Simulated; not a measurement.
Geometry optimisation, RKS PBE-D4/def2-SVP.

Input file:

```yaml
crystal:
  periodic: [false, false, false]
  atoms:
    - { symbol: O, position_ang: [-1.0654, -0.454, 1.6466] }
    - { symbol: C, position_ang: [-0.3307, 0.4417, 1.2525] }
    - { symbol: "N", position_ang: [0.2586, 0.4549, 0.0248] }
    - { symbol: C, position_ang: [0.1231, -0.5715, -0.9157] }
    - { symbol: F, position_ang: [0.7956, -0.3151, -2.0279] }
    - { symbol: H, position_ang: [-0.0383, 1.3244, 1.8731] }
    - { symbol: H, position_ang: [0.9597, 1.1902, -0.2151] }
    - { symbol: H, position_ang: [-0.9702, -0.5843, -1.1951] }
    - { symbol: H, position_ang: [0.3562, -1.5326, -0.4603] }
basis:
  gaussian: { orbitals: def2-SVP }
hamiltonian:
  xc: pbe
  dispersion: d4
relax:
  f_tol: 0.015
  max_steps: 40
```

Command:

```bash
$ dft run input.yaml --threads 1 --pin off --max-ram 2048MiB --backend cpu --events-out ev --progress --plain --runs-dir out
```

Q: Where does it end, and by what steps?

A: The run converged. After 7 steps the energy has fallen by 0.200 eV; H9 moved furthest, 0.06 Å.

| step | energy less start (eV) | largest force component (eV/Å) | accepted |
| --- | --- | --- | --- |
| 0 | 0.0000 | 3.081 | yes |
| 1 | -0.1562 | 1.075 | yes |
| 2 | -0.1794 | 0.478 | yes |
| 3 | -0.1974 | 0.183 | yes |
| 4 | -0.1990 | 0.081 | yes |
| 5 | -0.1999 | 0.027 | yes |
| 6 | -0.2002 | 0.016 | yes |
| 7 | -0.2002 | 0.008 | yes |

```xyz
9
Properties=species:S:1:pos:R:3
O -1.089 -0.427 1.621
C -0.315 0.452 1.267
N 0.303 0.469 0.051
C 0.074 -0.586 -0.919
F 0.827 -0.301 -2.032
H -0.031 1.337 1.906
H 0.948 1.216 -0.215
H -1.004 -0.635 -1.196
H 0.376 -1.573 -0.502
```

Whether the end is a true minimum wasn't checked by a vibrational analysis.

Time of the run: 13 s on 1 thread of Intel(R) Xeon(R) 6975P-C (Granite Rapids) (shared host), peak memory 0.15 GiB.
